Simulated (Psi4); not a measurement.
# UHCTH/407/6-311++G(d,p) (sfX2C, density fitting) run of BH5O (B(H2O)H3)

Aim: the vertical ionisation energy of BH5O (B(H2O)H3) at UHCTH/407/6-311++G** (sfX2C, density fitting), from 2 runs. 

Program for the calculation: Psi4 1.11.

## (1) The molecule

BH5O has 7 atoms, charge 0, and is taken as a singlet. As SMILES, `[H]B([H])([H])<-O`. The shape is that of a GFN2-xTB optimisation.

Bond lengths: B1–O2 1.700 Å, O2–H3 0.963 Å, O2–H4 0.962 Å, B1–H5 1.182 Å, B1–H6 1.191 Å, B1–H7 1.182 Å. Angles: B1–O2–H3 102.2°, B1–O2–H4 102.2°, O2–B1–H5 103.7°, O2–B1–H6 104.3°, O2–B1–H7 103.7°, H3–O2–H4 109.6°, H5–B1–H6 114.2°, H5–B1–H7 114.8°, H6–B1–H7 114.2°.

## (2) The charge distribution at UHCTH/407/6-311++G(d,p) (sfX2C, density fitting)

File bh5o.py:

```python
import psi4

psi4.set_memory(1600000000)
psi4.set_num_threads(1)
psi4.core.set_output_file('run.log', False)

geom = psi4.geometry("""
0 1
B
O 1 1.7003
H 2 0.962776 1 102.19607
H 2 0.962493 3 109.56008 1 107.86434
H 1 1.182201 2 103.69962 4 64.22196
H 1 1.191251 5 114.22122 2 112.80721
H 1 1.182121 5 114.84478 6 134.7818
symmetry c1
""")

psi4.set_options({
    'reference': 'uks',
    'scf_type': 'disk_df',
    'relativistic': 'x2c',
})

result, w = psi4.energy("hcth407/6-311++G**", return_wfn=True)
psi4.oeprop(w, "MULTIPOLE(3)", "MULLIKEN_CHARGES", "DIPOLE")
print(f'total energy {result:.8f} hartree = {result * 27.211386:.5f} eV')
for k, v in sorted(psi4.core.scalar_variables().items()):
    print(f'{k:45s} {v:18.10f}')
```

On the command line:

```bash
$ python bh5o.py
```

run.log:

```text
[...]
  Running in c1 symmetry.
[...]
  Nuclear repulsion =   38.322879347361798
[...]
  Multiplicity = 1
[...]
  Nalpha       = 9
  Nbeta        = 9
[...]
    Number of basis functions: 79
[...]
    WARNING: The X2C and Dirac Hamiltonians have substatially different eigenvalues!
             This is probably caused by the recontraction of the basis set.
[...]
   @DF-UKS iter   1:  -102.84986734121871   -2.98293e-01   9.76506e-03 DIIS/ADIIS
[...]
   @DF-UKS iter   8:  -103.14680411297800   -8.90006e-09   4.12746e-07 DIIS
[...]
   @S^2 Observed:                1.243449788E-14
[...]
    Orbital Energies [Eh]
    ---------------------
    Alpha Occupied:
       1A    -18.852385     2A     -6.471030     3A     -1.048339
       4A     -0.593403     5A     -0.501360     6A     -0.418463
       7A     -0.355712     8A     -0.264120     9A     -0.257612
    Alpha Virtual:
      10A     -0.068311    11A     -0.004316    12A      0.020327
      13A      0.036715    14A      0.045475    15A      0.058909
      16A      0.061326    17A      0.067993    18A      0.092576
      19A      0.109358    20A      0.114380    21A      0.119643
      22A      0.156663    23A      0.186412    24A      0.188112
      25A      0.197650    26A      0.201615    27A      0.217325
[...]
  @DF-UKS Final Energy:  -103.14680411297800
   => Energetics <=
    Nuclear Repulsion Energy =             38.3228793473617984
    One-Electron Energy =                -215.0947701289851182
    Two-Electron Energy =                  88.1774429050653055
    DFT Exchange-Correlation Energy =     -14.5523562364199943
    Empirical Dispersion Energy =           0.0000000000000000
    VV10 Nonlocal Energy =                  0.0000000000000000
    Total Energy =                       -103.1468041129780033
[...]
 Multipole Moments:
 ------------------------------------------------------------------------------------
     Multipole            Electronic (a.u.)      Nuclear  (a.u.)        Total (a.u.)
 ------------------------------------------------------------------------------------
 L = 1.  Multiply by 2.5417464519 to convert [e a0] to [Debye]
 Dipole X            :          0.1457156           -0.7155452           -0.5698296
 Dipole Y            :          0.0949944           -0.4698746           -0.3748802
 Dipole Z            :          2.2783256           -0.7422208            1.5361048
 Magnitude           :                                                    1.6807316
[...]
  Mulliken Charges: (a.u.)
   Center  Symbol    Alpha    Beta     Spin     Total
       1     B     2.62459  2.62459 -0.00000 -0.24918
       2     O     4.12901  4.12901  0.00000 -0.25801
       3     H     0.34647  0.34647  0.00000  0.30705
       4     H     0.34630  0.34630  0.00000  0.30740
       5     H     0.51649  0.51649  0.00000 -0.03298
       6     H     0.52016  0.52016  0.00000 -0.04032
       7     H     0.51698  0.51698  0.00000 -0.03395
   Total alpha =  9.00000, Total beta =  9.00000, Total charge =  0.00000
```

The script printed:

```text
total energy -103.14680411 hartree = -2806.76750 eV
CURRENT ENERGY                                   -103.1468041130
CURRENT REFERENCE ENERGY                         -103.1468041130
DD SOLVATION ENERGY                                 0.0000000000
DFT FUNCTIONAL TOTAL ENERGY                      -103.1468041130
DFT TOTAL ENERGY                                 -103.1468041130
DFT VV10 ENERGY                                     0.0000000000
DFT XC ENERGY                                     -14.5523562364
GRID ELECTRONS ALPHA                                8.9999932597
GRID ELECTRONS BETA                                 8.9999932597
GRID ELECTRONS TOTAL                               17.9999865194
NUCLEAR REPULSION ENERGY                           38.3228793474
ONE-ELECTRON ENERGY                              -215.0947701290
PCM POLARIZATION ENERGY                             0.0000000000
PE ENERGY                                           0.0000000000
SCF ITERATION ENERGY                             -103.1468041130
SCF ITERATIONS                                      8.0000000000
SCF TOTAL ENERGY                                 -103.1468041130
TWO-ELECTRON ENERGY                                88.1774429051
XC GRID RADIAL POINTS                              75.0000000000
XC GRID SPHERICAL POINTS                          302.0000000000
XC GRID TOTAL POINTS                           153161.0000000000
```

Wall time 6.3 s (1 thread of Intel Xeon Platinum 8488C (Sapphire Rapids), shared host); peak memory 0.56 GiB.

Atomic charges (e):

| atom | Mulliken |
| --- | --- |
| B1 | -0.249 |
| O2 | -0.258 |
| H3 | +0.307 |
| H4 | +0.307 |
| H5 | -0.033 |
| H6 | -0.040 |
| H7 | -0.034 |

## (3) The doublet cation, same level

File bh5o.xyz:

```xyz
7
BH5O
B      0.067800    -0.111690    -0.668890
O      0.100820    -0.146640     1.030730
H     -0.836060    -0.142600     1.252490
H      0.486320     0.708910     1.244780
H      1.210120    -0.068530    -0.970290
H     -0.544260     0.876330    -0.930190
H     -0.484730    -1.115770    -0.958620
```

File bh5o.py:

```python
import psi4

psi4.set_memory(1600000000)
psi4.set_num_threads(1)
psi4.core.set_output_file('psi4.out', False)

with open('bh5o.xyz') as f:
    atoms = ''.join(f.readlines()[2:])
mol = psi4.geometry('1 2\n' + atoms + 'symmetry c1')

psi4.set_options({
    'reference': 'uks',
    'scf_type': 'disk_df',
    'relativistic': 'x2c',
})

e, wfn = psi4.energy("hcth407/6-311++G**", molecule=mol, return_wfn=True)
psi4.oeprop(wfn, "MULTIPOLE(3)", "MULLIKEN_CHARGES", "DIPOLE", title="HCTH407")
print(f'hcth407/6-311++G** energy: {e:.10f} Eh')
for k, v in sorted(psi4.core.scalar_variables().items()):
    print(f'{k:45s} {v:18.10f}')
```

On the command line:

```bash
$ python bh5o.py
```

psi4.out, cut to the lines that bear on the results:

```text
[...]
  Running in c1 symmetry.
[...]
  Nuclear repulsion =   38.322877331886730
[...]
  Multiplicity = 2
[...]
  Nalpha       = 9
  Nbeta        = 8
[...]
    Number of basis functions: 79
[...]
    WARNING: The X2C and Dirac Hamiltonians have substatially different eigenvalues!
             This is probably caused by the recontraction of the basis set.
[...]
   @DF-UKS iter   1:  -102.59976662973222   -4.81926e-02   7.18876e-03 ADIIS/DIIS
[...]
   @DF-UKS iter  14:  -102.74377033998275   -1.93258e-08   9.63340e-07 DIIS
[...]
   @S^2 Observed:                7.533452558E-01
[...]
  @DF-UKS Final Energy:  -102.74377033998275
   => Energetics <=
    Nuclear Repulsion Energy =             38.3228773318867297
    One-Electron Energy =                -209.9211482068889723
    Two-Electron Energy =                  83.0745370857098919
    DFT Exchange-Correlation Energy =     -14.2200365506903950
    Empirical Dispersion Energy =           0.0000000000000000
    VV10 Nonlocal Energy =                  0.0000000000000000
    Total Energy =                       -102.7437703399827456
[...]
 Multipole Moments:
 ------------------------------------------------------------------------------------
     Multipole            Electronic (a.u.)      Nuclear  (a.u.)        Total (a.u.)
 ------------------------------------------------------------------------------------
 L = 1.  Multiply by 2.5417464519 to convert [e a0] to [Debye]
 Dipole X            :         -0.0050823           -0.4776434           -0.4827258
 Dipole Y            :          0.0376752            0.7347283            0.7724035
 Dipole Z            :          0.7422095           -0.7181296            0.0240799
 Magnitude           :                                                    0.9111593
[...]
  Mulliken Charges: (a.u.)
   Center  Symbol    Alpha    Beta     Spin     Total
       1     B     2.74338  2.38058  0.36280 -0.12395
       2     O     4.12464  4.02818  0.09645 -0.15282
       3     H     0.32562  0.32507  0.00055  0.34932
       4     H     0.32573  0.32516  0.00056  0.34911
       5     H     0.46655  0.36374  0.10280  0.16971
       6     H     0.54988  0.20791  0.34197  0.24222
       7     H     0.46423  0.36936  0.09486  0.16641
   Total alpha =  9.00000, Total beta =  8.00000, Total charge =  1.00000
```

Standard output:

```text
hcth407/6-311++G** energy: -102.7437703400 Eh
CURRENT ENERGY                                   -102.7437703400
CURRENT REFERENCE ENERGY                         -102.7437703400
DD SOLVATION ENERGY                                 0.0000000000
DFT FUNCTIONAL TOTAL ENERGY                      -102.7437703400
DFT TOTAL ENERGY                                 -102.7437703400
DFT VV10 ENERGY                                     0.0000000000
DFT XC ENERGY                                     -14.2200365507
GRID ELECTRONS ALPHA                                8.9999935564
GRID ELECTRONS BETA                                 7.9999913046
GRID ELECTRONS TOTAL                               16.9999848610
NUCLEAR REPULSION ENERGY                           38.3228773319
ONE-ELECTRON ENERGY                              -209.9211482069
PCM POLARIZATION ENERGY                             0.0000000000
PE ENERGY                                           0.0000000000
SCF ITERATION ENERGY                             -102.7437703400
SCF ITERATIONS                                     14.0000000000
SCF TOTAL ENERGY                                 -102.7437703400
TWO-ELECTRON ENERGY                                83.0745370857
XC GRID RADIAL POINTS                              75.0000000000
XC GRID SPHERICAL POINTS                          302.0000000000
XC GRID TOTAL POINTS                           153160.0000000000
```

Run time: 9 s. Hardware: 1 thread of Intel Xeon Platinum 8488C (Sapphire Rapids), shared host; peak memory 0.56 GiB.

Atomic charges (e):

| atom | Mulliken |
| --- | --- |
| B1 | -0.124 |
| O2 | -0.153 |
| H3 | +0.349 |
| H4 | +0.349 |
| H5 | +0.170 |
| H6 | +0.242 |
| H7 | +0.166 |

## (4) Results

Level: UHCTH/407/6-311++G** (sfX2C, density fitting).

| quantity | value |
| --- | --- |
| singlet BH5O: total energy | -103.14680 Eh |
| singlet BH5O: dipole moment | 4.27 D |
| singlet BH5O: HOMO energy | -7.01 eV |
| singlet BH5O: LUMO energy | -1.86 eV |
| singlet BH5O: HOMO–LUMO gap | 5.15 eV |
| doublet cation: total energy | -102.74377 Eh |
| doublet cation: HOMO energy (highest over α and β) | -15.12 eV |
| doublet cation: LUMO energy (lowest over α and β) | -14.90 eV |
| doublet cation: ⟨S²⟩ | 0.753 |
| vertical ionisation energy (to the doublet cation) | 10.967 eV |

In words: Removing an electron at fixed nuclei costs 10.97 eV (1058 kJ/mol). −ε(HOMO) before ionisation, 7.01 eV, is 3.96 eV below this ionisation energy. Mulliken charges (doublet cation) run from -0.15 on O2 to +0.35 on H3; in a basis this large or diffuse they mean little.
